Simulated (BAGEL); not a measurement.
**RI-MP2/def2-SVPD (density fitting with cc-pvqz-jkfit) run of HNO3 (nitric acid)**

Aim: the energy change on altering one bond length of HNO3 (nitric acid) at RI-MP2/def2-SVPD (density fitting with cc-pvqz-jkfit), from 2 runs. 

The calculation is run with BAGEL 1.2.2.

**1. The structure to begin with**

HNO3 has 5 atoms, charge 0, and is taken as a singlet. As SMILES, `O=[N+]([O-])O`. The coordinates come from a PBE0-D4/def2-TZVP relaxation. This is one conformer, not always the lowest.

Bond lengths: O1–N2 1.186 Å, N2–O3 1.201 Å, N2–O4 1.385 Å, O4–H5 0.970 Å. Angles: O1–N2–O3 130.2°, O1–N2–O4 114.2°, O3–N2–O4 115.7°, N2–O4–H5 103.1°.

**2. A single-point energy at RI-MP2/def2-SVPD (density fitting with cc-pvqz-jkfit)**

input.json reads:

```json
{ "bagel" : [

{
  "title" : "molecule",
  "basis" : "def2-svpd.json",
  "df_basis" : "cc-pvqz-jkfit",
  "angstrom" : true,
  "geometry" : [
    { "atom" : "O", "xyz" : [    1.317870,   -0.315800,    0.746500 ] },
    { "atom" : "N", "xyz" : [    0.253090,   -0.279730,    0.226190 ] },
    { "atom" : "O", "xyz" : [   -0.596440,   -1.123960,    0.141450 ] },
    { "atom" : "O", "xyz" : [   -0.044080,    0.932950,   -0.373960 ] },
    { "atom" : "H", "xyz" : [   -0.930440,    0.786540,   -0.740170 ] }
  ]
},
{ "title" : "hf" },
{ "title" : "mp2", "ncore" : 4 }

]}
```

The basis set def2-SVPD is read from a file made from the Basis Set Exchange's data (not shown).

Launch:

```sh
BAGEL_NUM_THREADS=1 BAGEL input.json > input.out
```

Output:

```text
* using 1 threads per process

  ===============================================================
  ===============================================================

  *** Geometry ***

  { "atom" : "O", "xyz" : [      2.490413,     -0.596776,      1.410681 ] },
  { "atom" : "N", "xyz" : [      0.478271,     -0.528613,      0.427437 ] },
  { "atom" : "O", "xyz" : [     -1.127108,     -2.123977,      0.267302 ] },
  { "atom" : "O", "xyz" : [     -0.083299,      1.763020,     -0.706682 ] },
  { "atom" : "H", "xyz" : [     -1.758277,      1.486345,     -1.398719 ] },

  Number of auxiliary basis functions:      475

  Since a DF basis is specified, we compute 2- and 3-index integrals:
    o Being stored without compression. Storage requirement is 0.036 GB

  Number of basis functions:       97
  Number of electrons      :       32

    * METHOD: MOLECULE                             0.15

  *** RHF ***

  === Nuclear Repulsion ===
   127.6359633179

      * DIIS with orbital gradients will be used.

  === RHF iteration (def2-svpd.json) ===
      0       -278.95428527          0.02650357           0.04
      1       -279.08934946          0.02069011           0.04
      2       -279.24092475          0.00192723           0.04
      3       -279.24307783          0.00079134           0.04
      4       -279.24352603          0.00027308           0.04
      5       -279.24359614          0.00013207           0.04
      6       -279.24361770          0.00005483           0.04
      7       -279.24362193          0.00002552           0.04
      8       -279.24362241          0.00000889           0.04
      9       -279.24362247          0.00000336           0.04
     10       -279.24362248          0.00000159           0.04
     11       -279.24362248          0.00000069           0.03
     12       -279.24362248          0.00000031           0.03
     13       -279.24362248          0.00000019           0.04
     14       -279.24362248          0.00000007           0.04
     15       -279.24362248          0.00000003           0.04
     16       -279.24362248          0.00000001           0.04
     17       -279.24362248          0.00000001           0.04
    * SCF iteration converged.

    * Permanent dipole moment:
           (    0.721395,    -0.530834,     0.544029) a.u.

    * METHOD: HF                                   0.73

  *** RHF ***

  === Nuclear Repulsion ===
   127.6359633179

      * DIIS with orbital gradients will be used.

  === RHF iteration (def2-svpd.json) ===
      0       -279.24362248          0.00000001           0.05
    * SCF iteration converged.

    * Permanent dipole moment:
           (    0.721395,    -0.530834,     0.544029) a.u.

  === DF-MP2 calculation ===

    * freezing 4 orbitals
    * 3-index integral transformation done
    * assembly done

      MP2 correlation energy:   -0.7701405481      0.04

      MP2 total energy:       -280.0137630320

    * METHOD: MP2                                  0.13

  ===============================================================
```

It took 1.3 s on 1 thread of Intel Xeon 6975P-C (Granite Rapids), shared host; peak memory 0.11 GiB.

**3. The distorted shape**

calc.json reads:

```json
{ "bagel" : [

{
  "title" : "molecule",
  "basis" : "def2-svpd.json",
  "df_basis" : "cc-pvqz-jkfit",
  "angstrom" : true,
  "geometry" : [
    { "atom" : "O", "xyz" : [       1.997491,       0.359581,       0.814292 ] },
    { "atom" : "N", "xyz" : [       0.932711,       0.395651,       0.293982 ] },
    { "atom" : "O", "xyz" : [      -0.596440,      -1.123960,       0.141450 ] },
    { "atom" : "O", "xyz" : [       0.635541,       1.608331,      -0.306168 ] },
    { "atom" : "H", "xyz" : [      -0.250819,       1.461921,      -0.672378 ] }
  ]
},

{ "title" : "hf" },

{ "title" : "mp2", "ncore" : 4 }

]}
```

The basis set def2-SVPD is read from a file made from the Basis Set Exchange's data (not shown).

Launch:

```sh
BAGEL_NUM_THREADS=1 BAGEL calc.json > calc.out
```

Output:

```text
* using 1 threads per process

  ===============================================================
  ===============================================================

  *** Geometry ***

  { "atom" : "O", "xyz" : [      3.774711,      0.679510,      1.538789 ] },
  { "atom" : "N", "xyz" : [      1.762568,      0.747672,      0.555545 ] },
  { "atom" : "O", "xyz" : [     -1.127108,     -2.123977,      0.267302 ] },
  { "atom" : "O", "xyz" : [      1.200998,      3.039305,     -0.578574 ] },
  { "atom" : "H", "xyz" : [     -0.473979,      2.762630,     -1.270610 ] },

  Number of auxiliary basis functions:      475

  Since a DF basis is specified, we compute 2- and 3-index integrals:
    o Being stored without compression. Storage requirement is 0.036 GB

  Number of basis functions:       97
  Number of electrons      :       32

    * METHOD: MOLECULE                             0.14

  *** RHF ***

  === Nuclear Repulsion ===
   107.3566479299

      * DIIS with orbital gradients will be used.

  === RHF iteration (def2-svpd.json) ===
      0       -278.24857165          0.03766286           0.04
      1       -275.26619776          0.07274592           0.04
      2       -278.78538061          0.01935516           0.04
      3       -279.02304398          0.00759430           0.04
      4       -279.08164555          0.00319612           0.04
      5       -279.09536505          0.00169110           0.04
      6       -279.09917025          0.00085987           0.04
      7       -279.09969956          0.00018303           0.04
      8       -279.09973402          0.00009647           0.04
      9       -279.09974420          0.00006387           0.04
     10       -279.09975214          0.00004700           0.04
     11       -279.09975899          0.00004052           0.04
     12       -279.09976680          0.00003699           0.04
     13       -279.09977990          0.00003211           0.04
     14       -279.09979826          0.00001920           0.04
     15       -279.09980575          0.00001045           0.04
     16       -279.09980680          0.00000518           0.04
     17       -279.09980693          0.00000223           0.04
     18       -279.09980693          0.00000090           0.06
     19       -279.09980693          0.00000059           0.04
     20       -279.09980693          0.00000028           0.04
     21       -279.09980693          0.00000016           0.04
     22       -279.09980693          0.00000014           0.04
     23       -279.09980693          0.00000011           0.04
     24       -279.09980693          0.00000009           0.04
     25       -279.09980693          0.00000006           0.04
     26       -279.09980693          0.00000004           0.04
     27       -279.09980693          0.00000001           0.04
     28       -279.09980693          0.00000001           0.04
    * SCF iteration converged.

    * Permanent dipole moment:
           (    0.590482,    -0.372841,     0.421944) a.u.

    * METHOD: HF                                   1.20

  *** RHF ***

  === Nuclear Repulsion ===
   107.3566479299

      * DIIS with orbital gradients will be used.

  === RHF iteration (def2-svpd.json) ===
      0       -279.09980693          0.00000001           0.03
    * SCF iteration converged.

    * Permanent dipole moment:
           (    0.590482,    -0.372841,     0.421944) a.u.

  === DF-MP2 calculation ===

    * freezing 4 orbitals
    * 3-index integral transformation done
    * assembly done

      MP2 correlation energy:   -0.7119546199      0.03

      MP2 total energy:       -279.8117615542

    * METHOD: MP2                                  0.11

  ===============================================================
```

Run time: 1.8 s. Hardware: 1 thread of Intel Xeon 6975P-C (Granite Rapids), shared host; peak memory 0.11 GiB.

**4. Results**

Level: RI-MP2/def2-SVPD (density fitting with cc-pvqz-jkfit), 4 core orbitals frozen.

| quantity | value |
| --- | --- |
| first shape: total energy | -280.01376 Eh |
| first shape: correlation energy (4 core orbitals frozen) | -770.1 mEh |
| distorted shape: total energy | -279.81176 Eh |
| distorted shape: correlation energy (4 core orbitals frozen) | -712.0 mEh |
| energy change with the N2–O3 bond stretched from 1.201 to 2.161 Å | 5.497 eV |

In words: One bond (distorted shape) is far stretched, which a spin-restricted single reference describes badly; perturbation theory on it can break down and give far too much correlation. With the N2–O3 bond stretched from 1.201 to 2.161 Å the energy rises by 5.50 eV (127 kcal/mol). The first shape isn't relaxed at this level, so the change isn't measured from a minimum. A restricted reference can't describe the breaking bond well at this length.
